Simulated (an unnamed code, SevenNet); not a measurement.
Elastic constant C11 (GPa) of 32 elemental metals, computed with the machine-learned potential SevenNet-0 (trained on PBE and PBE+U data) and with PBE (unnamed code, PAW). The set holds measured phases with no doubt noted on the run or the magnetic state but for the caveats below. 4 more of the class have both values but aren't in it, for one of these reasons: built or high-temperature cells, doubts on the run or the magnetic state, unlike cells, values of zero, layered or molecular crystals. Solids without a value at one level (not run, failed, or a magnetic order lost), or held back for tests, aren't counted.

Every twentieth of the way through the set, in order of the shift (worked out from unrounded values):

| solid | SevenNet-0 | PBE | shift (%) |
|---|---|---|---|
| bcc Li | 20.5 | 15.5 | -24 |
| fcc Ni | 293 | 283 | -3.6 |
| fcc Al | 107 | 105 | -2.6 |
| fcc Ca | 21.9 | 22.4 | +2.3 |
| fcc Pd | 193 | 199 | +3.0 |
| fcc Pt | 282 | 306 | +8.4 |
| fcc Au | 143 | 157 | +9.3 |
| fcc Pb | 38.0 | 47.1 | +24 |
| hcp Mg | 50.1 | 64.3 | +28 |
| hcp Cd | 62.6 | 83.9 | +34 |
| hcp Tc | 342 | 489 | +43 |
| hcp Re | 412 | 608 | +48 |
| α-phase Ga | 50.2 | 75.5 | +50 |
| hcp Sc | 64.9 | 101 | +55 |
| hcp Os | 463 | 731 | +58 |
| fcc Ir | 370 | 584 | +58 |
| hcp Lu | 54.5 | 91.3 | +68 |
| bcc K | 2.37 | 3.97 | +68 |
| hcp Y | 43.1 | 77.0 | +79 |
| hcp Be | 166 | 321 | +94 |
| hcp Co | 154 | 352 | +128 |

The shift from SevenNet-0 to PBE has a median of +40 %, and eight in ten lie between -2.2 % and +78 %; PBE is the larger in 28 of 32. Each level is at its own cell, so the shift holds the change of volume too.

The unnamed code's runs of these crystals have no spin polarisation, but for bcc Fe, hcp Co, fcc Ni.

Density-functional runs with spin start from parallel moments for bcc Fe, parallel moments for hcp Co, parallel moments for fcc Ni.

Spin–orbit coupling is left out, also for the solids with elements from indium on (fcc Pt, hcp Os, double-hcp La, fcc Ir, hcp Re, hcp Hf, fcc Pb, hcp Lu, fcc Au); its size isn't shown.

Each level is taken at its own relaxed cell. The unnamed code's density-functional and Hartree–Fock values are scalar-relativistic unless marked +SOC, with PAW data made under PBE.
